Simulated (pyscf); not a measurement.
Optimised with ωB97X-D3(BJ)/def2-SVP in PySCF.

Task: Estimate by transition-state theory the rate constant of HO–GeH₃ + H atom (H•) → HO–GeH₂• + hydrogen (H₂) (doublet surface; Ge–H broken, H–H formed) at 298 K, with ωB97M-D3(BJ)/def2-TZVP energies (ideal gas, 1 atm, RRHO with modes under 100 cm⁻¹ raised to 100, one conformer, R ln 2 for chiral ones without a mode under 150 cm⁻¹; no tunnelling).

Result: The electronic barrier is 3.0 kcal/mol and the thermal terms add +5.0, so ΔG‡ = 8.0 kcal/mol. With k_BT/h = 6.21e+12 s⁻¹ and RT = 0.592 kcal/mol, and a volume of 4.06e-20 cm³ per molecule at 1 atm, k = 3.7e-13 cm³ molecule⁻¹ s⁻¹. Wigner's tunnelling factor for 724i cm⁻¹ would be 1.51, likely too low at so high a frequency. A shift of 1 kcal/mol in the barrier changes k by a factor 5.4. This is the saddle that the search found; another between the same sides may lie lower. The angle at the transferred H is 179°. Elements up to Kr have no core potential and no relativistic terms here.
